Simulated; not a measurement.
in.yaml

```yaml
crystal:
  periodic: [false, false, false]
  atoms:
    - {symbol: Ge, position_ang: [0.003718, 0.006871, 0.000025]}
    - {symbol: H, position_ang: [1.689623, 0.053358, -0.006475]}
    - {symbol: H, position_ang: [-0.879460, 1.443650, 0.011925]}
    - {symbol: H, position_ang: [-1.078129, -1.992150, -0.007253]}
basis:
  gaussian: {orbitals: "6-31G*"}
total_charge: -1
magnetization: {spin_polarized: false, initial_magnetization: 2}
correlation: {method: ccsd_t, frozen_orbitals: {Ge: 20}}
```

```sh
$ dft run in.yaml --threads 1 --pin off --events-out ev --progress --plain --max-ram 2393MiB
```

Problem. One thing in this input was set wrong on purpose, beside settings that are merely unusual. What is the gravest fault, and what does the program do?

Solution. Wrong frozen-orbital counts. How the run ends: refused.
```
Error: "frozen_orbitals" has no count for H
```

Cost: the CCSD(T)/6-31G* run behind this (4 atoms in its input) lasted 0.03 s of wall time on one thread of Arm Neoverse V2. The host was shared, and the program was a development build.
